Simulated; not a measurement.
PbS (rock salt, space group No. 225), r²SCAN+D4 in a plane-wave PAW code, all energies at zero smearing, with the estimated change up to a 700 eV cutoff added, with one set of potentials and settings (totals compare only within such a set). Cell of 2 atoms (1 Pb, 1 S): -12830.321 eV.

```csv
element,reference phase,E (eV/atom)
Pb,"Fm-3m, 1 atoms in the cell",-11923.0513
S,"P2/c, 32 atoms in the cell",-905.9097
```

Formation energy per atom, worked out: (-12830.321 − 1×(-11923.0513) − 1×(-905.9097))/2 = -0.680 eV/atom (-66 kJ per mol of atoms), at 0 K, without zero-point energy or fitted corrections.

Measured, for comparison: ΔH_f (eV/atom) -0.51 [room temperature; 298 K; as given in McBride, Gordon, Reno, NASA TM-4513 (1993)] against -0.68. The calculation is for a static lattice.

The cell was relaxed with r²SCAN+D4 under the symmetry of its start. The references are the lowest solids computed at this level, not always the standard phases. Spin–orbit coupling is left out wherever it is not named.

Potentials: the earlier of the program's two PAW sets. The files were generated under PBE; for other functionals the program regenerates the frozen cores, and for LDA and PBEsol the local potential too.
